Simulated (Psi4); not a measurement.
# SiHF (SMILES F[SiH]) at MP2/def2-TZVPPD

Aim: the vertical electron affinity of SiHF at MP2/def2-TZVPPD, from 2 runs. 

The calculation is run with Psi4 1.11.

### Step 1. Starting point

SiHF has 3 atoms, charge 0, and is taken as a singlet. SMILES: `F[SiH]`. The shape is that of a PBE0-D4/def2-TZVP optimisation.

Bond lengths: F1–Si2 1.612 Å, Si2–H3 1.541 Å. Angles: F1–Si2–H3 96.3°.

### Step 2. The energy at MP2/def2-TZVPPD

fhsi.inp

```
memory 2200 MB

molecule mol {
  0 1
  F     -1.090200     0.024400    -0.602300
  Si     0.186800     0.629400     0.173800
  H      0.892400    -0.718600     0.415300
  symmetry c1
}

set {
  basis def2-TZVPPD
  reference rhf
  puream true
  e_convergence 1e-09
  d_convergence 1e-08
  scf_type pk
  num_frozen_docc 6
  mp2_type conv
}

energy("mp2")
```

Run with:

```
psi4 -i fhsi.inp -o fhsi.out -n 1
```

fhsi.out:

```text
[...]
  Running in c1 symmetry.
[...]
  Nuclear repulsion =   48.194575348987868
[...]
  Multiplicity = 1
[...]
  Nalpha       = 12
  Nbeta        = 12
[...]
    Number of basis functions: 105
[...]
   @RHF iter   1:  -388.97341893758312   -7.39354e-01   3.15452e-03 ADIIS/DIIS
[...]
   @RHF iter  10:  -389.01027409545520   -8.86757e-12   5.77405e-09 DIIS
[...]
    Orbital Energies [Eh]
    ---------------------
    Doubly Occupied:
       1A    -68.835642     2A    -26.292427     3A     -6.178436
       4A     -4.280982     5A     -4.280879     6A     -4.279088
       7A     -1.589666     8A     -0.760904     9A     -0.675330
      10A     -0.659814    11A     -0.566024    12A     -0.352218
[...]
  @RHF Final Energy:  -389.01027409545520
   => Energetics <=
    Nuclear Repulsion Energy =             48.1945753489878683
    One-Electron Energy =                -636.9068796961178123
    Two-Electron Energy =                 199.7020302516747563
    Total Energy =                       -389.0102740954552019
[...]
 Multipole Moments:
 ------------------------------------------------------------------------------------
     Multipole            Electronic (a.u.)      Nuclear  (a.u.)        Total (a.u.)
 ------------------------------------------------------------------------------------
 L = 1.  Multiply by 2.5417464519 to convert [e a0] to [Debye]
 Dipole X            :         -1.6741124            2.1060013            0.4318889
 Dipole Y            :          0.7339074           -0.6919729            0.0419344
 Dipole Z            :          0.0000000            0.0000000            0.0000000
 Magnitude           :                                                    0.4339200
[...]
	SCS-MP2 Total Energy (a.u.)        :  -389.36508998273524
	SOS-MP2 Total Energy (a.u.)        :  -389.36496305989203
	SCSN-MP2 Total Energy (a.u.)       :  -389.15500253516166
[...]
	SOS-PI-MP2 Total Energy (a.u.)     :  -389.39224682638718
[...]
	MP2 Total Energy (a.u.)            :  -389.36534382842166
[...]
```

Run time: 6.9 s. Hardware: 1 thread of Intel Xeon 6975P-C (Granite Rapids), shared host; peak memory 0.67 GiB.

### Step 3. The doublet anion at the same level

fhsi.xyz

```xyz
3
FHSi
F     -1.090200     0.024400    -0.602300
Si     0.186800     0.629400     0.173800
H      0.892400    -0.718600     0.415300
```

run_ase.py

```python
import numpy as np
from ase.calculators.psi4 import Psi4
from ase.io import read

mol = read('fhsi.xyz')
calc = Psi4(atoms=mol, method='mp2', basis='def2-TZVPPD', memory='2200MB', num_threads=1, charge=-1, multiplicity=2, label='fhsi', reference='uhf')
calc.psi4.set_options({'puream': True, 'e_convergence': 1e-09, 'd_convergence': 1e-08, 'scf_type': 'pk', 'num_frozen_docc': 6, 'mp2_type': 'conv', 'maxiter': 100})
mol.calc = calc

print(f'energy: {mol.get_potential_energy():.6f} eV')
```

Run with:

```
python run_ase.py
```

fhsi.dat:

```text
[...]
  Running in c1 symmetry.
[...]
  Nuclear repulsion =   48.194575348987868
[...]
  Multiplicity = 2
[...]
  Nalpha       = 13
  Nbeta        = 12
[...]
    Number of basis functions: 105
[...]
   @UHF iter   1:  -388.95340997172218   -7.19345e-01   3.56939e-03 ADIIS/DIIS
[...]
   @UHF iter  14:  -389.01627758156093   -2.30216e-11   9.54439e-09 DIIS
[...]
   @S^2 Observed:                7.869949447E-01
[...]
    Orbital Energies [Eh]
    ---------------------
    Alpha Occupied:
       1A    -68.549976     2A    -26.055266     3A     -5.894983
       4A     -4.005902     5A     -3.998633     6A     -3.996218
       7A     -1.361231     8A     -0.532002     9A     -0.450459
      10A     -0.444827    11A     -0.336045    12A     -0.116451
      13A     -0.032446
    Alpha Virtual:
      14A      0.221232    15A      0.259132    16A      0.292118
      17A      0.302507    18A      0.314064    19A      0.316834
      20A      0.323668    21A      0.333804    22A      0.345888
      23A      0.395235    24A      0.417891    25A      0.459661
[...]
  @UHF Final Energy:  -389.01627758156093
   => Energetics <=
    Nuclear Repulsion Energy =             48.1945753489878683
    One-Electron Energy =                -643.0455780458577237
    Two-Electron Energy =                 205.8347251153089132
    Total Energy =                       -389.0162775815609280
  UHF NO Occupations:
  HONO-2 :   11  A 1.9996980
  HONO-1 :   12  A 1.9818544
[...]
 Multipole Moments:
 ------------------------------------------------------------------------------------
     Multipole            Electronic (a.u.)      Nuclear  (a.u.)        Total (a.u.)
 ------------------------------------------------------------------------------------
 L = 1.  Multiply by 2.5417464519 to convert [e a0] to [Debye]
 Dipole X            :         -2.6756648            1.8739536           -0.8017112
 Dipole Y            :          0.1988910           -0.6887162           -0.4898252
 Dipole Z            :         -1.4628375            0.9633463           -0.4994911
 Magnitude           :                                                    1.0640305
[...]
	SCS-MP2 Total Energy (a.u.)        :  -389.37590475701808
	SOS-MP2 Total Energy (a.u.)        :  -389.34669829358018
	SCSN-MP2 Total Energy (a.u.)       :  -389.17048770851329
[...]
	SOS-PI-MP2 Total Energy (a.u.)     :  -389.40176841225008
[...]
	MP2 Total Energy (a.u.)            :  -389.37924756522415
[...]
```

On the terminal:

```text
energy: -10595.549015 eV
```

Wall time 9.9 s (1 thread of Intel Xeon 6975P-C (Granite Rapids), shared host); peak memory 0.69 GiB.

### Step 4. Results

At MP2/def2-TZVPPD, 6 core orbitals frozen:

| quantity | value |
| --- | --- |
| singlet SiHF: total energy | -389.36534 Eh |
| singlet SiHF: HOMO energy (Hartree–Fock orbitals) | -9.58 eV |
| singlet SiHF: LUMO energy (Hartree–Fock orbitals) | 0.45 eV |
| singlet SiHF: HOMO–LUMO gap (Hartree–Fock orbitals) | 10.03 eV |
| singlet SiHF: correlation energy (6 core orbitals frozen) | -355.1 mEh |
| doublet anion: total energy | -389.37925 Eh |
| doublet anion: HOMO energy (Hartree–Fock orbitals) (highest over α and β) | -0.88 eV |
| doublet anion: LUMO energy (Hartree–Fock orbitals) (lowest over α and β) | 6.02 eV |
| doublet anion: correlation energy (6 core orbitals frozen) | -363.0 mEh |
| doublet anion: ⟨S²⟩ of the reference determinant | 0.787 |
| vertical electron affinity (to the doublet anion) | 0.378 eV |

In words: At fixed nuclei the extra electron is bound by 0.38 eV (36.5 kJ/mol).
